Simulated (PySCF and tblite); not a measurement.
Values are calculated unless marked as measured or tabulated.
# Conformer ensemble of C₄H₁₀O, numbered as in [CH3:1][CH2:2][CH2:3][CH2:4][OH:5]

Free energies: B3LYP-D3(BJ)/def2-TZVP (IEF-PCM, chloroform) on GFN2-xTB structures plus GFN2-xTB thermal terms, symmetry and mirror images included. Conformers within 3 kcal/mol (GFN2-xTB free energy) were kept, 10 at most. GIAO shieldings: PBE0/pcSseg-1 (IEF-PCM, chloroform). Couplings: B3LYP/6-31G* with pcJ-1 on H (gas phase; spin-dipole term only for pairs with B, N, F, Si or P). Couplings are for ¹H; a prime marks the second kind of pair between the same two sets of atoms. H–H couplings come out 0.1 to 0.9 Hz lower than with pcJ-1 on all atoms. Shifts are against TMS (¹H), TMS (¹³C) at the same level. Run with PySCF (density fitting) and tblite.

Torsions listed: C1–C2–C3–C4, C2–C3–C4–O5, C3–C4–O5–H5. Of a mirror pair one member is shown.

| conformer | shape | symmetry | E(GFN2) kcal/mol | E(DFT) kcal/mol | G(298.15 K) kcal/mol | weight % | dipole D |
| --- | --- | --- | --- | --- | --- | --- | --- |
| 1 | 180°, 178°, 57° | C1 (pair) | 0.11 | 0.00 | 0.00 | 22.2 | 2.00 |
| 2 | -176°, -69°, 59° | C1 (pair) | 0.30 | 0.15 | 0.23 | 15.2 | 2.03 |
| 3 | -178°, 66°, -179° | C1 (pair) | 1.59 | 0.38 | 0.28 | 13.9 | 1.82 |
| 4 | -176°, 61°, 55° | C1 (pair) | 0.00 | 0.17 | 0.30 | 13.3 | 1.87 |
| 5 | 180°, 180°, 180° | Cs | 1.52 | 0.18 | 0.38 | 11.7 | 1.86 |
| 6 | -68°, -177°, 56° | C1 (pair) | 0.54 | 0.57 | 0.69 | 6.9 | 2.07 |
| 7 | 66°, 67°, -58° | C1 (pair) | 0.93 | 0.59 | 0.79 | 5.9 | 2.07 |
| 8 | -75°, -61°, -56° | C1 (pair) | 0.55 | 0.64 | 0.86 | 5.2 | 1.94 |
| 9 | -68°, -172°, -57° | C1 (pair) | 0.60 | 0.75 | 0.88 | 5.0 | 2.02 |
| 10 | 69°, -72°, -54° | C1 (pair) | 0.74 | 1.73 | 2.14 | 0.6 | 1.94 |

Weights (%) against temperature:

| T (K) | 1 | 2 | 3 | 4 | 5 | 6 | 7 | 8 | 9 | 10 | S(mix) cal/mol/K |
| --- | --- | --- | --- | --- | --- | --- | --- | --- | --- | --- | --- |
| 220 | 25.3 | 16.3 | 13.6 | 13.7 | 12.9 | 5.6 | 4.8 | 4.1 | 3.6 | 0.2 | 5.22 |
| 260 | 23.5 | 15.7 | 13.8 | 13.5 | 12.2 | 6.3 | 5.4 | 4.8 | 4.4 | 0.4 | 5.32 |
| 298.15 | 22.2 | 15.2 | 13.9 | 13.3 | 11.7 | 6.9 | 5.9 | 5.2 | 5.0 | 0.6 | 5.39 |
| 340 | 21.1 | 14.7 | 14.0 | 13.1 | 11.3 | 7.3 | 6.3 | 5.6 | 5.6 | 0.8 | 5.45 |
| 380 | 20.3 | 14.4 | 14.0 | 12.9 | 11.0 | 7.7 | 6.6 | 6.0 | 6.0 | 1.1 | 5.49 |

Averaged shifts at 298.15 K. ¹H: 3.96 (H4, 2H), 1.46 (H3, 2H), 1.36 (H2, 2H), 1.04 (H1, 3H) ppm. ¹³C: 68.5 (C4), 40.5 (C3), 23.4 (C2), 16.7 (C1) ppm.

Averaged couplings (Hz): ²J(H1,H1) -13.7, ³J(H1,H2) 7.4, ²J(H2,H2) -13.2, ³J(H2,H3) 10.3, ³J(H2,H3′) 5.1, ²J(H3,H3) -13.2, ³J(H3,H4) 6.1, ³J(H3,H4′) 6.6, ²J(H4,H4) -10.5, ³J(H4,H5) 6.6.

Coordinates of conformer 1 (Å):

```xyz
15

C    -2.027   -0.579    0.415
C    -0.913    0.086   -0.384
C     0.437   -0.038    0.316
C     1.558    0.623   -0.486
O     2.806    0.563    0.165
H    -2.979   -0.482   -0.102
H    -1.820   -1.638    0.554
H    -2.121   -0.118    1.396
H    -1.149    1.143   -0.527
H    -0.850   -0.375   -1.373
H     0.675   -1.096    0.461
H     0.386    0.430    1.302
H     1.623    0.161   -1.483
H     1.351    1.688   -0.616
H     3.018   -0.360    0.340
```

Coordinates of conformer 2 (Å):

```xyz
15

C     2.057    0.249    0.137
C     0.563    0.528    0.244
C    -0.263   -0.574   -0.420
C    -1.765   -0.275   -0.419
O    -2.348   -0.326    0.861
H     2.361    0.194   -0.906
H     2.629    1.037    0.621
H     2.303   -0.698    0.614
H     0.338    1.485   -0.235
H     0.294    0.609    1.300
H    -0.094   -1.520    0.097
H     0.060   -0.691   -1.456
H    -1.945    0.708   -0.882
H    -2.294   -1.031   -1.004
H    -1.902    0.313    1.427
```

H on N, O and S are left out: they exchange, and hydrogen bonds move them by several ppm. Shifts are unscaled: against experiment ¹³C can be off by 15 ppm or more and ¹H by 0.8 ppm. For its torsions the set is small; conformers may be missing.

Search and properties took 6.3 min on 1 thread of Arm Neoverse V1, on a host shared with other jobs (rough), launched as `OMP_NUM_THREADS=1 python ens_run.py task.json out`.
